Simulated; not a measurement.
Saddle point of CH₅FN₂O, singlet (CH₄N₂O ([NH][C]([NH2])[OH]) + HF → CH₄N₂O ([NH][C]([NH2])[OH]) + HF; bonds formed: H1–F7, N5–H6; bonds broken: H1–N2, H6–F7), PBE0-D4/def2-TZVP structure:

```xyz
10
angstrom
H 0.3866 -1.4675 0.5078
N 0.0133 -1.1101 -0.4815
C -0.1694 0.1797 -0.4427
O -0.5683 0.7965 -1.5540
N 0.0364 0.8133 0.6944
H 0.4169 0.0981 1.4413
F 0.7643 -1.2184 1.7980
H -0.2277 -1.6179 -1.3132
H -0.7888 1.7147 -1.3683
H 0.1367 1.8116 0.7183
```

Energies are electronic, without zero-point energy. Barriers and step energies count from the start structure reached by relaxing down the imaginary mode; all methods use the PBE0-D4 structures, on which another method's saddle can fall below an end. Program: an electronic-structure code. Basis: def2-TZVPP, with def2-QZVPP for the basis limit. Cores are frozen in the correlated methods. B3LYP uses VWN-RPA correlation. Extrapolation: Hartree–Fock as exp(−7.88 √X), correlation as X^−2.97.

```
      method  barrier (eV)  step energy (eV)
       SPW92         0.043             0.055
      PBE-D4             ?             0.045
     BLYP-D4         0.305             0.047
   r2SCAN-D4         0.294             0.057
      B97M-V             ?             0.049
     PBE0-D4         0.333             0.058
    B3LYP-D4             ?             0.059
  r2SCAN0-D4         0.362             0.066
    BHLYP-D4         0.447             0.070
CAM-B3LYP-D4         0.341             0.065
     wB97X-V         0.385             0.059
     wB97M-V         0.399             0.055
      B2PLYP         0.393             0.056
    PBE-QIDH         0.396             0.060
  RPA on PBE         0.457             0.030
          HF         0.678             0.082
         MP2         0.433             0.050
        CCSD         0.498             0.043
     CCSD(T)         0.455             0.036
```

(1) Fill in the withheld barriers. (Judge from chemistry; the value comes from the calculation.)

T1 diagnostic: at most 0.014.

Answers

(1) The calculation gives: B3LYP-D4 0.359; B97M-V 0.412; PBE-D4 0.247 eV. Each is the energy of the saddle less that of the start structure, by the same method.

For comparison, the barrier by CCSD(T) at an estimated basis limit (MP2 extrapolated from triple and quadruple zeta, plus CCSD(T) − MP2 in triple zeta) is 0.415 eV.

Labels in which every atom is bracketed show which atoms are joined, not bond orders.

For scale, one of the runs: CCSD(T)/def2-TZVPP, 225 basis functions (an equivalent command: `dft run in.yaml --threads 4`). Time: 97 s of wall clock on 4 CPU threads; the host was shared. Peak host memory: 4.1 GiB.
